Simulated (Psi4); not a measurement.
CH2Cl (SMILES [CH2-]Cl), charge -1, singlet, geometry from GFN2-xTB (a gas-phase anion, which may not be bound at this level). Base run: HF/aug-cc-pVDZ (Psi4).

Geometry (Å):
```xyz
4

C      0.0038     0.1622    -1.2496
Cl    -0.0016     0.0002     0.6191
H      0.8841    -0.4914    -1.5111
H     -0.8801    -0.4848    -1.5155
```
Charge -1, spin multiplicity 1.
All else is at Psi4's defaults (density fitting).
Base energy -498.47059 Eh.

The base run was repeated with changes; each row names its change, and settings that it needs were set with it.

```tsv
change	ΔE vs base (kcal/mol)	<S^2>	SCF cycles
base	0.000	0.000	9
charge = 1; multiplicity = 1	258.3	0.000	9
charge = -2; multiplicity = 2	103.5	0.751	14
charge = -1; multiplicity = 5; reference = restricted open-shell	163.2	-	13
charge = 0; multiplicity = 2	6.46	0.763	11
reference = unrestricted	0.000	0.000	9
charge = -1; multiplicity = 5	156.6	6.026	11
charge = -1; multiplicity = 3	26.57	2.011	14
charge = 0; multiplicity = 4	133.4	3.776	11
```

Open shells are given as the SCF converged; they aren't shown to be the lowest states, and a large step between rows can be another state.

All states are at the same geometry, so the differences are vertical. Another spin state of an ion may lie lower. Anions depend strongly on diffuse functions, and one that lies above the neutral species isn't bound at this level. A row whose <S^2> is well above S(S+1) is a mixture of spin states.
